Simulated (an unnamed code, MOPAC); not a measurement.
Vertical ionisation energy to the doublet of fluorocarbons and fluorinated organics, in eV, species as SMILES. Conventions: each state is the SCF solution reached for its charge and spin; open shells spin-unrestricted; no spin-orbit coupling; non-relativistic; dispersion terms only where a functional's name holds one. Ab initio and DFT rows: single points at B3LYP-D3(BJ) geometries (unnamed code). Semi-empirical rows: differences of heats of formation at the shared geometry for vertical values.

wB97M-V/def2-TZVPD (unnamed code) is a level with limits of its own, not a measurement.

The rows were drawn at random among computed neutral closed-shell members with both values; the withheld row is one of them. Species whose geometry shows other bonds than their SMILES are left out. No case is left out for the size of its miss. Left out are saddle points of the reference geometry, anions that the best level run finds unbound, excited spin states, species near biochemistry, cases with under five habitual levels, runs that failed or whose electronic state is in doubt, and table entries that another table contradicts. Sets whose x spans too little for a line are not fitted.

```csv
case,PM6 (MOPAC) (x),wB97M-V/def2-TZVPD (unnamed code) (y)
FCF [difluoromethane],13.23,13.14
FC=C [fluoroethene],10.66,10.45
C=C(F)F,10.77,10.48
FC(F)(F)F [tetrafluoromethane],15.63,15.82
"FC(F)=C(F)F [1,1,2,2-tetrafluoroethene]",10.74,10.36
```

Problem. Fit y = a + b·x by least squares, and use it to estimate the value at wB97M-V/def2-TZVPD (unnamed code) for FC(F)F, where PM6 (MOPAC) gives 14.02 eV.

Solution. Means: x 12.2060, y 12.0500. Sums about the means: Sxx 19.374, Sxy 21.23. Slope b = Sxy/Sxx = 1.096, intercept a = mean y - b·mean x = -1.328; the rows scatter about the line by 0.059 (root mean square). Prediction for FC(F)F: 14.04 eV. The value at wB97M-V/def2-TZVPD (unnamed code) is 14.57 eV, so the fit misses by -0.53 eV, against -0.55 eV without it. The fit is meant for species like these alone.
